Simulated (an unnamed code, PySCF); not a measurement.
Species: C3H9N, charge 0, multiplicity 1. SMILES: CN(C)C
Geometry from a B3LYP-D3(BJ)/def2-TZVP (unnamed code) optimisation:
```
N
C 1 1.4503
H 2 1.0911 1 109.85
H 2 1.0911 3 108.21 1 119.93
H 2 1.1055 3 108.00 4 116.68
C 1 1.4503 2 111.65 3 176.58
H 6 1.0911 1 109.85 2 -176.58
H 6 1.0911 7 108.21 1 -119.93
H 6 1.1055 7 108.00 8 -116.68
C 1 1.4503 2 111.65 3 -57.65
H 10 1.0911 1 109.85 2 176.58
H 10 1.0911 11 108.21 1 119.93
H 10 1.1055 11 108.00 12 116.68
```

Harmonic wavenumbers (cm⁻¹) at HF/3-21G (unnamed code, at its own minimum) and at B3LYP-D3(BJ)/def2-TZVP (PySCF, at the structure above). Modes are numbered in rising order, 33 in all, and paired by that order; shown are modes over 250 cm⁻¹ that lie over 6 % from every other mode at both levels, one of each degenerate set, at most eight drawn at random. The second level is harmonic too, so this factor is not the one that brings values to measured fundamentals.

```csv
mode,HF/3-21G (x),B3LYP-D3(BJ)/def2-TZVP (y)
5,448,424
7,838,836
13,1323,1208
14,1416,1307
```

Fit one scale factor, y = λ·x, by least squares, and use it for mode 4, which lies at 339 cm⁻¹ at HF/3-21G.

λ = Σxy/Σx² = 4339416/4658333 = 0.9315; the rows scatter about it by 31 cm⁻¹ (root mean square). Prediction for mode 4: 316 cm⁻¹. It lies outside the range of the table, so the fit extrapolates. The wavenumber at B3LYP-D3(BJ)/def2-TZVP is 354 cm⁻¹, so the fit misses by -38 cm⁻¹, against -15 cm⁻¹ without it. The fit is meant for this molecule alone.
